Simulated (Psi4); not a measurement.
# BPH3F (SMILES FBP) at revPBE/def2-SVPD

What is the vertical singlet–triplet gap of BPH3F at revPBE/def2-SVPD? 

The calculation is run with Psi4 1.11.

1 further run of the same task is left out (set aside as unsound or not needed).

## Step 1: The system as given

BPH3F: 6 atoms, total charge 0, spin state singlet. SMILES: `FBP`. The coordinates come from a GFN2-xTB relaxation. This is one conformer, not always the lowest.

Bond lengths: F1–B2 1.315 Å, B2–P3 1.888 Å, B2–H4 1.174 Å, P3–H5 1.380 Å, P3–H6 1.381 Å. Angles: F1–B2–P3 119.3°, F1–B2–H4 116.7°, P3–B2–H4 123.7°, B2–P3–H5 98.2°, B2–P3–H6 98.4°, H5–P3–H6 95.7°.

## Step 2: A single-point energy at revPBE/def2-SVPD

job.in reads:

```
memory 1600 mb

molecule {
  0 1
  F     -1.238930    -1.193530     0.673800
  B     -0.166900    -0.827020     0.005390
  P      0.654190     0.824070     0.409390
  H      0.286690    -1.614800    -0.737810
  H      0.951110     1.217450    -0.879180
  H     -0.486160     1.593830     0.528400
  symmetry c1
}

set reference rks
set puream true
set e_convergence 1e-09
set d_convergence 1e-08
set scf_type pk
set dft_radial_points 99
set dft_spherical_points 590

e_tot, wfn = energy('revpbe/def2-SVPD', return_wfn=True)
```

Launch:

```sh
$ psi4 job.in job.out -n 1
```

job.out:

```text
[...]
  Running in c1 symmetry.
[...]
  Nuclear repulsion =   89.428122497960914
[...]
  Multiplicity = 1
[...]
  Nalpha       = 16
  Nbeta        = 16
[...]
    Number of basis functions: 91
[...]
   @RKS iter   1:  -467.47001271215868   -2.26127e-01   4.93858e-03 DIIS/ADIIS
[...]
   @RKS iter  12:  -467.58340352203783   -2.16005e-12   2.48060e-09 DIIS
[...]
    Orbital Energies [Eh]
    ---------------------
    Doubly Occupied:
       1A    -76.307863     2A    -24.302247     3A     -6.590161
       4A     -6.312502     5A     -4.529187     6A     -4.527533
       7A     -4.524331     8A     -1.112327     9A     -0.602266
      10A     -0.499132    11A     -0.428912    12A     -0.415550
      13A     -0.387488    14A     -0.355836    15A     -0.292541
      16A     -0.239988
[...]
  @RKS Final Energy:  -467.58340352203783
   => Energetics <=
    Nuclear Repulsion Energy =             89.4281224979609135
    One-Electron Energy =                -823.4324123382702965
    Two-Electron Energy =                 305.1806710184367830
    DFT Exchange-Correlation Energy =     -38.7597847001651772
    Empirical Dispersion Energy =           0.0000000000000000
    VV10 Nonlocal Energy =                  0.0000000000000000
    Total Energy =                       -467.5834035220378269
[...]
 Multipole Moments:
 ------------------------------------------------------------------------------------
     Multipole            Electronic (a.u.)      Nuclear  (a.u.)        Total (a.u.)
 ------------------------------------------------------------------------------------
 L = 1.  Multiply by 2.5417464519 to convert [e a0] to [Debye]
 Dipole X            :         -1.3504729            1.4303349            0.0798620
 Dipole Y            :         -2.0525673            2.2777050            0.2251376
 Dipole Z            :          1.7545149           -2.0361758           -0.2816609
 Magnitude           :                                                    0.3693207
[...]
```

It took 13 s on 1 thread of Intel Xeon Platinum 8488C (Sapphire Rapids), shared host; peak memory 0.76 GiB.

## Step 3: The triplet: energy and gradient at U-revPBE/def2-SVPD

calc.py reads:

```python
import psi4

psi4.set_memory(1600000000)
psi4.set_num_threads(1)
psi4.set_output_file('psi4.out', False)

molecule = psi4.geometry("""
0 3
F     -1.238930    -1.193530     0.673800
B     -0.166900    -0.827020     0.005390
P      0.654190     0.824070     0.409390
H      0.286690    -1.614800    -0.737810
H      0.951110     1.217450    -0.879180
H     -0.486160     1.593830     0.528400
symmetry c1
no_reorient
no_com
""")

psi4.set_options({
    'reference': 'uks',
    'puream': True,
    'e_convergence': 1e-09,
    'd_convergence': 1e-08,
    'scf_type': 'pk',
    'dft_radial_points': 99,
    'dft_spherical_points': 590,
    'maxiter': 200,
})

result, w = psi4.gradient('revpbe/def2-SVPD', molecule=molecule, return_wfn=True)
psi4.oeprop(w, 'QUADRUPOLE', 'LOWDIN_CHARGES', 'DIPOLE')
print('gradient / Eh bohr^-1')
print(result.np.round(6))
print(f'energy = {w.energy():.10f} Eh')
```

Launch:

```sh
$ python calc.py
```

psi4.out, shortened:

```text
[...]
  Running in c1 symmetry.
[...]
  Nuclear repulsion =   89.428122497960914
[...]
  Multiplicity = 3
[...]
  Nalpha       = 17
  Nbeta        = 15
[...]
    Number of basis functions: 91
[...]
   @UKS iter   1:  -467.21202974278674    3.18568e-02   6.20283e-03 ADIIS/DIIS
[...]
   @UKS iter  15:  -467.43117688886650   -8.52651e-13   2.54456e-09 DIIS
[...]
   @S^2 Observed:                2.004590395E+00
[...]
  @UKS Final Energy:  -467.43117688886650
   => Energetics <=
    Nuclear Repulsion Energy =             89.4281224979609135
    One-Electron Energy =                -822.7964236482717979
    Two-Electron Energy =                 304.6836935057986011
    DFT Exchange-Correlation Energy =     -38.7465692443541627
    Empirical Dispersion Energy =           0.0000000000000000
    VV10 Nonlocal Energy =                  0.0000000000000000
    Total Energy =                       -467.4311768888665028
[...]
  -Total Gradient:
     Atom            X                  Y                   Z
    ------   -----------------  -----------------  -----------------
       1        0.043902818704     0.008178168650    -0.033045245752
       2       -0.015642387487     0.015868296372     0.008967475322
       3       -0.016180992009     0.010070196389    -0.013353751025
       4       -0.018515517946     0.006801754569     0.020872605675
       5       -0.015876010867    -0.015536113818     0.023396810084
       6        0.022313226901    -0.025360392745    -0.006822808450
[...]
 Multipole Moments:
 ------------------------------------------------------------------------------------
     Multipole            Electronic (a.u.)      Nuclear  (a.u.)        Total (a.u.)
 ------------------------------------------------------------------------------------
 L = 1.  Multiply by 2.5417464519 to convert [e a0] to [Debye]
 Dipole X            :          3.1812220           -2.6841292            0.4970928
 Dipole Y            :          3.4556472           -2.4931913            0.9624560
 Dipole Z            :        -21.0718547           21.0579930           -0.0138617
 Magnitude           :                                                    1.0833351
 L = 2.  Multiply by 1.3450342976 to convert [e a0^2] to [Debye ang]
 Quadrupole XX       :        -97.1885243           77.1222417          -20.0662826
 Quadrupole XY       :        -78.7401932           78.5814603           -0.1587329
[...]
```

On the terminal:

```text
gradient / Eh bohr^-1
[[ 0.043903  0.008178 -0.033045]
 [-0.015642  0.015868  0.008967]
 [-0.016181  0.01007  -0.013354]
 [-0.018516  0.006802  0.020873]
 [-0.015876 -0.015536  0.023397]
 [ 0.022313 -0.02536  -0.006823]]
energy = -467.4311768889 Eh
```

Wall time 25 s (1 thread of Intel Xeon Platinum 8488C (Sapphire Rapids), shared host); peak memory 0.76 GiB.

## Step 4: Summary of results

At revPBE/def2-SVPD:

| quantity | value |
| --- | --- |
| singlet: total energy | -467.58340 Eh |
| singlet: dipole moment | 0.94 D |
| singlet: HOMO energy | -6.53 eV |
| singlet: LUMO energy | -2.08 eV |
| singlet: HOMO–LUMO gap | 4.45 eV |
| triplet: total energy | -467.43118 Eh |
| triplet: dipole moment | 2.75 D |
| triplet: HOMO energy (highest over α and β) | -2.53 eV |
| triplet: ⟨S²⟩ | 2.005 |
| triplet: largest force on an atom | 2.857 eV/Å |
| vertical energy of the triplet above the singlet | 4.142 eV |

In words: At this shape the triplet lies 4.14 eV (400 kJ/mol) above the singlet.
